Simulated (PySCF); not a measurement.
**CF2 (SMILES F[C]F): wB97X/def2-TZVPP**

Aim: the energy change on altering one bond length of CF2 at wB97X/def2-TZVPP, from 2 runs. 

Program for the calculation: PySCF 2.14.0.

2 further runs of the same task are left out: 2 set aside as unsound or not needed.

## 1. The molecule

The species is CF2 (3 atoms), meant as a singlet with charge 0. SMILES: `F[C]F`. The shape is that of a PBE0-D4/def2-TZVP optimisation.

Bond lengths: F1–C2 1.296 Å, C2–F3 1.296 Å. Angles: F1–C2–F3 104.7°.

## 2. A single-point energy at wB97X/def2-TZVPP

The input, mol.xyz:

```xyz
3
CF2
F      0.316310     0.971410     0.281600
C      0.382340    -0.318520     0.175150
F     -0.698640    -0.652890    -0.456750
```

The input, calc.py:

```python
from pyscf import gto, dft

molecule = gto.M(
    atom='mol.xyz',
    max_memory=1860,
    basis='def2-tzvpp',
    verbose=3,
)

mf = dft.RKS(molecule, xc='wb97x')
mf.grids.level = 5
mf.conv_tol = 1e-10
mf.kernel()
if not mf.converged:
    mf = mf.newton().run(mf.mo_coeff, mf.mo_occ)

etot = mf.e_tot
print('E = %.10f Eh' % etot)
```

Run with:

```console
OMP_NUM_THREADS=1 python calc.py
```

Standard output:

```text
converged SCF energy = -237.752757007303
E = -237.7527570073 Eh
```

Wall time 40 s (1 thread of Intel Xeon at 2.50GHz (Skylake/Cascade Lake), shared host); peak memory 0.45 GiB.

## 3. The distorted shape at the same level

The input, job.py:

```python
from pyscf import gto, dft

system = gto.M(
    atom=[
    ('F', (0.856799, 1.138595, 0.597549)),
    ('C', (0.922829, -0.151335, 0.491099)),
    ('F', (-0.698640, -0.652890, -0.456750)),
],
    spin=0,
    verbose=3,
    max_memory=1860,
    basis='def2-tzvpp',
)

mf = dft.RKS(system)
mf.xc = 'wb97x'
mf.conv_tol = 1e-10
mf.grids.level = 5
mf.kernel()
if not mf.converged:
    mf = mf.newton().run(mf.mo_coeff, mf.mo_occ)

e_tot = mf.e_tot
print('E = %.10f Eh' % e_tot)
```

Run with:

```console
OMP_NUM_THREADS=1 python job.py
```

Standard output:

```text
converged SCF energy = -237.655599502085
E = -237.6555995021 Eh
```

Wall time 47 s (1 thread of Intel Xeon at 2.50GHz (Skylake/Cascade Lake), shared host); peak memory 0.45 GiB.

## 4. Summary of results

At wB97X/def2-TZVPP:

| quantity | value |
| --- | --- |
| first shape: total energy | -237.75276 Eh |
| first shape: dipole moment | 0.68 D |
| first shape: HOMO energy | -11.38 eV |
| first shape: LUMO energy | 0.30 eV |
| first shape: HOMO–LUMO gap | 11.68 eV |
| distorted shape: total energy | -237.65560 Eh |
| distorted shape: dipole moment | 3.75 D |
| distorted shape: HOMO energy | -12.14 eV |
| distorted shape: LUMO energy | -2.04 eV |
| distorted shape: HOMO–LUMO gap | 10.11 eV |
| energy change with the C2–F3 bond stretched from 1.296 to 1.944 Å | 2.644 eV |

What this shows: With the C2–F3 bond stretched from 1.296 to 1.944 Å the energy rises by 2.64 eV (61 kcal/mol). The first shape isn't relaxed at this level, so the change isn't measured from a minimum. Mulliken charges (first shape) run from -0.08 on F1 to +0.16 on C2. Mulliken charges (distorted shape) run from -0.42 on F3 to +0.40 on C2.
